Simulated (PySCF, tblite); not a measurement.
# C2H7BBrN: bond homolysis, part 3 of 4

tblite 0.8.0 and PySCF 2.14.0. Atoms count from 0. The steps go on from the part before.

## 17. Relaxing the molecule with GFN2-xTB

This step treats BHBr radical, labelled `[BH]Br` (the label fixes atoms and charge, not where charge and spin sit).

The job: settings as JSON, then the geometry in Å.

```
{"job": {"kind": "relax", "xc": "GFN2-xTB", "basis": "xTB"}, "charge": 0, "multiplicity": 2}
B      1.238800    -0.945900    -0.118000
Br     2.970500    -0.265600    -0.583700
H      1.136600    -2.131000     0.082500
```

The program printed:

```text
step      E/eV     max force
  0    -156.60655    1.454
  1    -156.66436    0.930
  2    -156.69382    0.358
  3    -156.69613    0.085
  4    -156.69632    0.066
  5    -156.69693    0.060
  6    -156.69710    0.032
  7    -156.69714    0.006
```

Relaxation path:

| step | energy from step 0 (eV) | largest force (eV/Å) |
| --- | --- | --- |
| 0 | 0.0000 | 1.4545 |
| 1 | -0.0578 | 0.9300 |
| 2 | -0.0873 | 0.3578 |
| 3 | -0.0896 | 0.0851 |
| 4 | -0.0898 | 0.0655 |
| 5 | -0.0904 | 0.0595 |
| 6 | -0.0906 | 0.0319 |
| 7 | -0.0906 | 0.0064 |

Distances of close pairs at the start and the end, largest changes first:

| bond | before (Å) | after (Å) | change (Å) |
| --- | --- | --- | --- |
| B0–Br1 | 1.918 | 1.835 | -0.083 |
| B0–H2 | 1.206 | 1.165 | -0.041 |

The end geometry stands in the next job.

## 18. Vibrational analysis with GFN2-xTB

The job: settings as JSON, then the geometry in Å.

```
{"job": {"kind": "ir", "xc": "GFN2-xTB", "basis": "xTB"}, "charge": 0, "multiplicity": 2}
B      1.294011    -0.969374    -0.126020
Br     2.929757    -0.269934    -0.574499
H      1.122070    -2.103196     0.081367
```

The program printed:

```text
mode    cm-1     km/mol
  1     747.0      8.19
  2     840.1     19.88
  3    2666.1     93.43
ZPE 25.439  H(298)-E 35.783  G(298)-E -38.945 kJ/mol  S 250.64 J/(mol K)
```

Which atoms move in the most intense modes:

| cm⁻¹ | km/mol | atoms |
| --- | --- | --- |
| 747 | 8.2 | B0 51 %, H2 38 %, Br1 11 % |
| 840 | 19.9 | H2 52 %, B0 45 % |
| 2666 | 93.4 | H2 92 % |

## 19. Geometry optimisation at PBE0-D3(BJ)/def2-SVP

This step treats BHBr radical, labelled `[BH]Br` (the label fixes atoms and charge, not where charge and spin sit).

The job: settings as JSON, then the geometry in Å.

```
{"job": {"xc": "PBE0", "basis": "def2-SVP", "d3": "d3bj", "grid": 1, "kind": "geom"}, "charge": 0, "multiplicity": 2}
B      1.294011    -0.969374    -0.126020
Br     2.929757    -0.269934    -0.574499
H      1.122070    -2.103196     0.081367
```

The program printed:

```text
step   0  E = -2598.87748054  max force = 0.020193
step   1  E = -2598.87878214  max force = 0.001048
step   2  E = -2598.87878560  max force = 0.000042
optimisation converged
```

Wall time 2.7 s (1 thread of Arm Neoverse V1, shared host).

Relaxation path:

| step | energy from step 0 (eV) | largest force component (eV/Å) |
| --- | --- | --- |
| 0 | 0.0000 | 1.0384 |
| 1 | -0.0354 | 0.0539 |
| 2 | -0.0355 | 0.0022 |

Close pairs (by a distance rule), those that changed most:

| bond | before (Å) | after (Å) | change (Å) |
| --- | --- | --- | --- |
| B0–H2 | 1.165 | 1.206 | +0.041 |
| B0–Br1 | 1.835 | 1.870 | +0.035 |

Where it ended (Å):

| atom | x (Å) | y (Å) | z (Å) |
| --- | --- | --- | --- |
| B0 | 1.28815 | -0.96395 | -0.12520 |
| Br1 | 2.95174 | -0.24363 | -0.58443 |
| H2 | 1.10676 | -2.13735 | 0.08778 |

| at the end point | value |
| --- | --- |
| point group (found at 0.08 Å tolerance) | Cs |
| rotational constants (GHz, main isotopes) | 581.7, 12.882, 12.603 |
| dipole moment (D) | 0.55 |
| ⟨S²⟩ | 0.753 |

## 20. Single point (C2H6N radical): wB97X-D3(BJ)/def2-TZVP

Geometry: PBE0-D3(BJ)/def2-SVP.

The job: settings as JSON, then the geometry in Å.

```
{"job": {"kind": "sp", "xc": "wB97X", "basis": "def2-TZVP", "d3": "d3bj", "grid": 2}, "charge": 0, "multiplicity": 2}
C     -1.158354    -0.636885     0.289774
N      0.100512    -0.127246    -0.139911
C      0.096457     1.291225    -0.271571
H     -1.132504    -1.732715     0.383093
H     -1.458156    -0.211205     1.270841
H     -1.972441    -0.365659    -0.415193
H      1.073759     1.661520    -0.615115
H     -0.144062     1.788855     0.691824
H     -0.679292     1.635554    -0.987809
```

The program printed:

```text
coarse grid: 6960 points
cycle   1  E = -134.6085658648  dE =  1.014e-01  |g| = 1.673e-01  |ddm| = 1.366e+00
cycle   2  E = -134.6246646805  dE = -1.610e-02  |g| = 9.343e-02  |ddm| = 1.812e-01
cycle   3  E = -134.6284806956  dE = -3.816e-03  |g| = 3.639e-02  |ddm| = 7.609e-02
cycle   4  E = -134.6293842673  dE = -9.036e-04  |g| = 1.007e-02  |ddm| = 2.808e-02
cycle   5  E = -134.6295431913  dE = -1.589e-04  |g| = 2.816e-03  |ddm| = 1.821e-02
cycle   6  E = -134.6295590408  dE = -1.585e-05  |g| = 8.674e-04  |ddm| = 6.433e-03
cycle   7  E = -134.6295600004  dE = -9.596e-07  |g| = 3.214e-04  |ddm| = 1.746e-03
final grid: 65640 points
cycle   8  E = -134.6191538505  dE = -2.611e-05  |g| = 1.672e-03  |ddm| = 1.519e-02
cycle   9  E = -134.6191548248  dE = -9.743e-07  |g| = 1.020e-03  |ddm| = 2.041e-03
cycle  10  E = -134.6191552887  dE = -4.639e-07  |g| = 1.515e-04  |ddm| = 6.036e-04
cycle  11  E = -134.6191553114  dE = -2.270e-08  |g| = 5.705e-05  |ddm| = 2.509e-04
cycle  12  E = -134.6191553142  dE = -2.769e-09  |g| = 3.163e-05  |ddm| = 8.348e-05
converged SCF energy = -134.6191553142
```

Run time: 4.7 s. Hardware: 1 thread of Arm Neoverse V1, shared host.

## 21. Single point (BHBr radical): wB97X-D3(BJ)/def2-TZVP

Geometry: PBE0-D3(BJ)/def2-SVP.

The job: settings as JSON, then the geometry in Å.

```
{"job": {"kind": "sp", "xc": "wB97X", "basis": "def2-TZVP", "d3": "d3bj", "grid": 2}, "charge": 0, "multiplicity": 2}
B      1.288145    -0.963948    -0.125199
Br     2.951742    -0.243635    -0.584433
H      1.106763    -2.137354     0.087778
```

The program printed:

```text
coarse grid: 14984 points
cycle   1  E = -2599.4522173952  dE = -9.565e-01  |g| = 2.306e-01  |ddm| = 1.086e+00
cycle   2  E = -2599.4733439906  dE = -2.113e-02  |g| = 1.358e-01  |ddm| = 3.474e-01
cycle   3  E = -2599.4817752594  dE = -8.431e-03  |g| = 2.429e-02  |ddm| = 1.046e-01
cycle   4  E = -2599.4825717215  dE = -7.965e-04  |g| = 1.488e-02  |ddm| = 5.271e-02
cycle   5  E = -2599.4828191348  dE = -2.474e-04  |g| = 4.064e-03  |ddm| = 3.173e-02
cycle   6  E = -2599.4828575514  dE = -3.842e-05  |g| = 1.417e-03  |ddm| = 1.357e-02
cycle   7  E = -2599.4828628530  dE = -5.302e-06  |g| = 4.202e-04  |ddm| = 4.901e-03
final grid: 29656 points
cycle   8  E = -2599.4828703739  dE = -2.737e-07  |g| = 2.484e-04  |ddm| = 7.214e-04
cycle   9  E = -2599.4828704541  dE = -8.023e-08  |g| = 1.599e-04  |ddm| = 3.759e-04
cycle  10  E = -2599.4828704746  dE = -2.048e-08  |g| = 7.370e-05  |ddm| = 1.533e-04
cycle  11  E = -2599.4828704921  dE = -1.749e-08  |g| = 1.631e-05  |ddm| = 2.835e-04
cycle  12  E = -2599.4828704925  dE = -4.234e-10  |g| = 5.354e-06  |ddm| = 3.627e-05
converged SCF energy = -2599.4828704925
```

Run time: 2.1 s. Hardware: 1 thread of Arm Neoverse V1, shared host.

## 22. Optimising the geometry with GFN2-xTB

This step treats C2H6BBrN radical, labelled `CN(C)[B]Br` (the label fixes atoms and charge, not where charge and spin sit).

The job: settings as JSON, then the geometry in Å.

```
{"job": {"kind": "relax", "xc": "GFN2-xTB", "basis": "xTB"}, "charge": 0, "multiplicity": 2}
C     -1.168000    -0.652500     0.318700
N      0.104200    -0.096800    -0.035800
C      0.128500     1.316600    -0.216400
B      1.220000    -0.925100    -0.133300
Br     2.978000    -0.278100    -0.549300
H     -1.127700    -1.733300     0.460200
H     -1.572000    -0.185600     1.241200
H     -1.903900    -0.434900    -0.473100
H      1.127000     1.668700    -0.475700
H     -0.236100     1.846100     0.696200
H     -0.583800     1.593300    -1.045300
```

The program printed:

```text
step      E/eV     max force
  0    -423.30419    1.998
  1    -423.36979    0.727
  2    -423.37917    0.257
  3    -423.38239    0.166
  4    -423.38463    0.112
  5    -423.38534    0.077
  6    -423.38602    0.072
  7    -423.38678    0.086
  8    -423.38771    0.117
  9    -423.38853    0.113
 10    -423.38915    0.082
 11    -423.38951    0.045
 12    -423.38971    0.052
 13    -423.38984    0.058
 14    -423.38996    0.044
 15    -423.39003    0.023
 16    -423.39007    0.015
 17    -423.39009    0.011
 18    -423.39010    0.010
 19    -423.39010    0.009
```

Relaxation path:

| step | energy from step 0 (eV) | largest force (eV/Å) |
| --- | --- | --- |
| 0 | 0.0000 | 1.9982 |
| 1 | -0.0656 | 0.7269 |
| 2 | -0.0750 | 0.2575 |
| 3 | -0.0782 | 0.1660 |
| 4 | -0.0804 | 0.1121 |
| 5 | -0.0811 | 0.0769 |
| 6 | -0.0818 | 0.0715 |
| 7 | -0.0826 | 0.0864 |
| 8 | -0.0835 | 0.1170 |
| 9 | -0.0843 | 0.1133 |
| 10 | -0.0850 | 0.0822 |
| 11 | -0.0853 | 0.0452 |
| 12 | -0.0855 | 0.0524 |
| 13 | -0.0856 | 0.0579 |
| 14 | -0.0858 | 0.0437 |
| 15 | -0.0858 | 0.0234 |
| 16 | -0.0859 | 0.0153 |
| 17 | -0.0859 | 0.0110 |
| 18 | -0.0859 | 0.0102 |
| 19 | -0.0859 | 0.0086 |

Distances of close pairs at the start and the end, largest changes first:

| bond | before (Å) | after (Å) | change (Å) |
| --- | --- | --- | --- |
| C2–H10 | 1.127 | 1.093 | -0.034 |
| N1–C2 | 1.425 | 1.458 | +0.033 |
| C2–H9 | 1.116 | 1.093 | -0.023 |
| B3–Br4 | 1.919 | 1.896 | -0.022 |
| N1–B3 | 1.393 | 1.373 | -0.020 |
| C0–N1 | 1.433 | 1.452 | +0.019 |
| C0–H6 | 1.110 | 1.094 | -0.016 |
| C0–H7 | 1.103 | 1.094 | -0.009 |

The next job starts from the end point, and lists it.

## 23. Harmonic vibrations with GFN2-xTB

The job: settings as JSON, then the geometry in Å.

```
{"job": {"kind": "ir", "xc": "GFN2-xTB", "basis": "xTB"}, "charge": 0, "multiplicity": 2}
C     -1.177794    -0.633824     0.313311
N      0.138592    -0.122765    -0.022794
C      0.099500     1.321643    -0.219526
B      1.241486    -0.934600    -0.124580
Br     2.977635    -0.304239    -0.554512
H     -1.132788    -1.710778     0.458285
H     -1.542382    -0.166041     1.232466
H     -1.887427    -0.412217    -0.489073
H      1.087053     1.699341    -0.470833
H     -0.245999     1.812616     0.694326
H     -0.591674     1.569224    -1.029785
```

The program printed:

```text
mode    cm-1     km/mol
  1     131.4      0.59
  2     157.8      0.61
  3     181.5      2.42
  4     206.1      2.97
  5     310.0      1.67
  6     367.8     10.53
  7     442.5      1.09
  8     686.9     16.24
  9     882.4      3.52
 10    1040.6      1.84
 11    1072.2      1.25
 12    1127.3     87.04
 13    1129.7      2.22
 14    1161.9     14.79
 15    1400.6     21.93
 16    1410.9     17.18
 17    1449.5     82.66
 18    1468.7      0.00
 19    1481.0      7.19
 20    1481.3      8.37
 21    1507.7     49.19
 22    2941.9     42.11
 23    2949.3     22.66
 24    2962.1     19.46
 25    2969.6     67.44
 26    3036.2     19.92
 27    3049.4     25.20
ZPE 221.346  H(298)-E 241.261  G(298)-E 137.429 kJ/mol  S 348.25 J/(mol K)
```

Which atoms move in the most intense modes:

| cm⁻¹ | km/mol | atoms |
| --- | --- | --- |
| 1127 | 87.0 | H5 20 %, H8 17 %, B3 17 %, C0 10 % |
| 1401 | 21.9 | H8 26 %, H9 20 %, H10 20 %, C2 13 % |
| 1450 | 82.7 | N1 25 %, B3 16 %, H7 10 %, H6 10 % |
| 1508 | 49.2 | H7 19 %, H6 19 %, N1 18 %, H9 14 % |
| 2942 | 42.1 | H6 46 %, H7 45 % |
| 2949 | 22.7 | H9 45 %, H10 45 % |
| 2970 | 67.4 | H10 38 %, H9 38 %, H7 10 %, H6 10 % |
| 3049 | 25.2 | H8 93 % |

## 24. Relaxing the molecule at PBE0-D3(BJ)/def2-SVP

This step treats C2H6BBrN radical, labelled `CN(C)[B]Br` (the label fixes atoms and charge, not where charge and spin sit).

Settings changed since step 23:

```diff
@@ -1,2 +1,2 @@
-{"job": {"kind": "ir", "xc": "GFN2-xTB", "basis": "xTB"}, "charge": 0, "multiplicity": 2}
+{"job": {"xc": "PBE0", "basis": "def2-SVP", "d3": "d3bj", "grid": 1, "kind": "geom"}, "charge": 0, "multiplicity": 2}
 C     -1.177794    -0.633824     0.313311
```

The program printed:

```text
step   0  E = -2732.66898817  max force = 0.014397
step   1  E = -2732.67023140  max force = 0.002818
step   2  E = -2732.67026215  max force = 0.000212
step   3  E = -2732.67026308  max force = 0.000146
optimisation converged
```

Run time: 32 s. Hardware: 1 thread of Arm Neoverse V1, shared host.

Relaxation path:

| step | energy from step 0 (eV) | largest force component (eV/Å) |
| --- | --- | --- |
| 0 | 0.0000 | 0.7403 |
| 1 | -0.0338 | 0.1449 |
| 2 | -0.0347 | 0.0109 |
| 3 | -0.0347 | 0.0075 |

Close pairs (by a distance rule), those that changed most:

| bond | before (Å) | after (Å) | change (Å) |
| --- | --- | --- | --- |
| B3–Br4 | 1.896 | 1.915 | +0.019 |
| C2–H10 | 1.093 | 1.104 | +0.010 |
| C2–H9 | 1.093 | 1.104 | +0.010 |
| C0–H7 | 1.094 | 1.104 | +0.010 |
| C0–H6 | 1.094 | 1.104 | +0.010 |
| C2–H8 | 1.087 | 1.097 | +0.010 |
| C0–H5 | 1.088 | 1.098 | +0.010 |
| N1–B3 | 1.373 | 1.383 | +0.010 |

The end geometry stands in the next job.

| at the end point | value |
| --- | --- |
| point group (found at 0.08 Å tolerance) | Cs |
| rotational constants (GHz, main isotopes) | 9.523, 1.402, 1.241 |
| dipole moment (D) | 3.07 |
| ⟨S²⟩ | 0.755 |

## 25. Single point (C2H6BBrN radical, CN(C)[B]Br): wB97X-D3(BJ)/def2-TZVP

Geometry: PBE0-D3(BJ)/def2-SVP.

The job: settings as JSON, then the geometry in Å.

```
{"job": {"kind": "sp", "xc": "wB97X", "basis": "def2-TZVP", "d3": "d3bj", "grid": 2}, "charge": 0, "multiplicity": 2}
C     -1.163081    -0.670780     0.315599
N      0.120807    -0.086306    -0.015266
C      0.082124     1.345696    -0.231465
B      1.247881    -0.882894    -0.104405
Br     3.017452    -0.288343    -0.531952
H     -1.054621    -1.753943     0.455349
H     -1.566465    -0.233151     1.245327
H     -1.895928    -0.490149    -0.489920
H      1.083537     1.718455    -0.478678
H     -0.276367     1.866134     0.673182
H     -0.603294     1.595732    -1.059431
```

The program printed:

```text
coarse grid: 42824 points
cycle   1  E = -2733.5973244079  dE = -4.157e-01  |g| = 2.514e-01  |ddm| = 1.805e+00
cycle   2  E = -2733.6255398454  dE = -2.822e-02  |g| = 1.332e-01  |ddm| = 4.147e-01
cycle   3  E = -2733.6322454557  dE = -6.706e-03  |g| = 3.340e-02  |ddm| = 1.063e-01
cycle   4  E = -2733.6333135849  dE = -1.068e-03  |g| = 1.910e-02  |ddm| = 7.269e-02
cycle   5  E = -2733.6335924136  dE = -2.788e-04  |g| = 5.826e-03  |ddm| = 3.172e-02
cycle   6  E = -2733.6336517601  dE = -5.935e-05  |g| = 2.582e-03  |ddm| = 1.820e-02
cycle   7  E = -2733.6336640505  dE = -1.229e-05  |g| = 1.055e-03  |ddm| = 8.565e-03
cycle   8  E = -2733.6336662376  dE = -2.187e-06  |g| = 4.645e-04  |ddm| = 3.089e-03
final grid: 89928 points
cycle   9  E = -2733.6336913785  dE = -3.217e-07  |g| = 3.441e-04  |ddm| = 1.007e-03
cycle  10  E = -2733.6336914992  dE = -1.206e-07  |g| = 2.647e-04  |ddm| = 4.712e-04
cycle  11  E = -2733.6336915415  dE = -4.233e-08  |g| = 1.094e-04  |ddm| = 1.915e-04
cycle  12  E = -2733.6336915905  dE = -4.896e-08  |g| = 3.643e-05  |ddm| = 4.362e-04
cycle  13  E = -2733.6336915919  dE = -1.447e-09  |g| = 1.349e-05  |ddm| = 5.222e-05
converged SCF energy = -2733.6336915919
```

Run time: 25 s. Hardware: 1 thread of Arm Neoverse V1, shared host; peak memory 0.82 GiB.

## 26. Geometry optimisation with GFN2-xTB

This step treats CH3 radical, labelled `[CH3]` (the label fixes atoms and charge, not where charge and spin sit).

The job: settings as JSON, then the geometry in Å.

```
{"job": {"kind": "relax", "xc": "GFN2-xTB", "basis": "xTB"}, "charge": 0, "multiplicity": 2}
C     -1.168000    -0.652500     0.318700
H     -1.127400    -1.722900     0.446000
H     -1.555000    -0.199100     1.255400
H     -1.917900    -0.429300    -0.498700
```

The program printed:

```text
step      E/eV     max force
  0     -96.57549    3.068
  1     -96.72485    1.838
  2     -96.82832    1.009
  3     -96.89049    0.737
  4     -96.94922    0.177
  5     -96.95093    0.161
  6     -96.95279    0.133
  7     -96.95333    0.031
  8     -96.95336    0.005
```

Relaxation path:

| step | energy from step 0 (eV) | largest force (eV/Å) |
| --- | --- | --- |
| 0 | 0.0000 | 3.0678 |
| 1 | -0.1494 | 1.8376 |
| 2 | -0.2528 | 1.0094 |
| 3 | -0.3150 | 0.7372 |
| 4 | -0.3737 | 0.1768 |
| 5 | -0.3754 | 0.1613 |
| 6 | -0.3773 | 0.1325 |
| 7 | -0.3778 | 0.0308 |
| 8 | -0.3779 | 0.0054 |

Close pairs (by a distance rule), those that changed most:

| bond | before (Å) | after (Å) | change (Å) |
| --- | --- | --- | --- |
| C0–H3 | 1.132 | 1.067 | -0.064 |
| C0–H2 | 1.110 | 1.067 | -0.043 |
| C0–H1 | 1.079 | 1.067 | -0.011 |

The next job starts from the end point, and lists it.

## 27. Harmonic vibrations with GFN2-xTB

The job: settings as JSON, then the geometry in Å.

```
{"job": {"kind": "ir", "xc": "GFN2-xTB", "basis": "xTB"}, "charge": 0, "multiplicity": 2}
C     -1.441916    -0.751245     0.380396
H     -1.024830    -1.732834     0.425769
H     -1.468197    -0.140573     1.255495
H     -1.833327    -0.379079    -0.540322
```

The program printed:

```text
mode    cm-1     km/mol
  1     492.2     77.12
  2    1351.4      2.56
  3    1352.5      2.57
  4    3151.9      0.00
  5    3245.2     19.14
  6    3245.3     19.15
ZPE 76.791  H(298)-E 87.359  G(298)-E 29.301 kJ/mol  S 194.73 J/(mol K)
```

The strongest bands and the atoms that carry them (share of the mass-weighted mode):

| cm⁻¹ | km/mol | atoms |
| --- | --- | --- |
| 492 | 77.1 | H1 27 %, H2 27 %, H3 27 %, C0 20 % |
| 1351 | 2.6 | H1 59 %, H2 20 %, H3 10 % |
| 1352 | 2.6 | H3 50 %, H2 40 % |
| 3245 | 19.1 | H3 60 %, H2 17 %, H1 13 %, C0 10 % |
| 3245 | 19.1 | H1 46 %, H2 44 %, C0 10 % |

[end of part 3 of 4]
